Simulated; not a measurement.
Input (r2SCAN/def2-TZVP):

Input:
```yaml
crystal:
  periodic: [false, false, false]
  atoms:
    - {symbol: F, position_ang: [-1.12968485, -0.21998396, 0.01408414]}
    - {symbol: C, position_ang: [-0.02344835, 0.49606341, 0.02044072]}
    - {symbol: F, position_ang: [1.14531708, -0.11072499, -0.02771129]}
basis:
  gaussian:
    orbitals: def2-TZVP
hamiltonian:
  xc: {name: r2SCAN}
magnetization: {spin_polarized: true, initial_magnetization: 2}
relax: {f_tol: 0.003, max_steps: 100}
```

Output:

```
Functional definition: r2SCAN
integrals: 0.02 GiB planned
492 factors; their error is unknown
mean field: 0.24 GiB planned
mean field evaluation 1: about -6465.3714 eV, gradient 1.5e1 eV
mean field evaluation 2: about -6465.6913 eV, gradient 1.5e1 eV
mean field evaluation 4: about -6466.2262 eV, gradient 1.2e0 eV
mean field evaluation 8: about -6466.2264 eV, gradient 3.0e-2 eV
mean field evaluation 16: about -6466.2264 eV, gradient 2.8e-5 eV
mean field -6466.22638116 eV, -237.6294365421 hartree, gradient 2.8e-5 eV, S^2 2.005337; 0 other end points of the search recorded, 0 dependent functions left out
the calculation of the forces begins
reference -6466.22638850 eV, -237.6294368116 hartree; 13, 11 occupied and 80, 82 virtual orbitals, 492 factors
relax step   1: F+E_penalty+E_count = -6466.22638116 eV  Δ(F+E_penalty+E_count) = +0.000e0 eV  max|allowed force component| = 5.610e-2 eV/Å  Δτ_max = 0.0000 Å  (30 SCF iters, accepted)
these checks for a lower state are left out or cut short: starts, cluster_reference, orbital_swaps, neighbouring_geometries, increment
integrals: 0.02 GiB planned
492 factors; their error is unknown
mean field: 0.24 GiB planned
mean field -6466.22643928 eV, -237.6294386777 hartree, gradient 1.1e-5 eV, S^2 2.005336; 0 other end points of the search recorded, 0 dependent functions left out
the calculation of the forces begins
reference -6466.22644661 eV, -237.6294389472 hartree; 13, 11 occupied and 80, 82 virtual orbitals, 492 factors
relax step   2: F+E_penalty+E_count = -6466.22643928 eV  Δ(F+E_penalty+E_count) = -5.811e-5 eV  max|allowed force component| = 2.686e-2 eV/Å  Δτ_max = 0.0009 Å  (34 SCF iters, accepted)
these checks for a lower state are left out or cut short: starts, cluster_reference, orbital_swaps, neighbouring_geometries, increment
integrals: 0.02 GiB planned
492 factors; their error is unknown
mean field: 0.24 GiB planned
mean field evaluation 32: about -6466.2265 eV, gradient 1.1e-5 eV
mean field -6466.22645714 eV, -237.6294393340 hartree, gradient 1.1e-5 eV, S^2 2.005335; 0 other end points of the search recorded, 0 dependent functions left out
the calculation of the forces begins
reference -6466.22646447 eV, -237.6294396034 hartree; 13, 11 occupied and 80, 82 virtual orbitals, 492 factors
relax step   3: F+E_penalty+E_count = -6466.22645714 eV  Δ(F+E_penalty+E_count) = -1.786e-5 eV  max|allowed force component| = 2.649e-4 eV/Å  Δτ_max = 0.0009 Å  (34 SCF iters, accepted)
integrals: 0.02 GiB planned
492 factors; their error is unknown
mean field: 0.24 GiB planned
mean field -6466.22645714 eV, -237.6294393340 hartree, gradient 1.1e-5 eV, S^2 2.005335; 1 other end points of the search recorded, 0 dependent functions left out
the calculation of the forces begins
reference -6466.22646447 eV, -237.6294396034 hartree; 13, 11 occupied and 80, 82 virtual orbitals, 492 factors
Total energy: -6466.22646447 eV, -237.6294396034 hartree
Atom 0 at    -1.128524    -0.220842     0.014026 Å, force    -0.000258    -0.000081     0.000002 eV/Å
Atom 1 at    -0.023535     0.497886     0.020516 Å, force    -0.000006     0.000137     0.000006 eV/Å
Atom 2 at     1.144242    -0.111690    -0.027728 Å, force     0.000265    -0.000056    -0.000008 eV/Å
Dipole moment:    -0.003613     0.076443     0.003150 e Å
```

This is an excited triplet: at this geometry the singlet lies 2.05 eV lower at RI-MP2/CBS(aug-cc-pVTZ,aug-cc-pVQZ)+[CCSD(T)-MP2]/aug-cc-pVTZ.
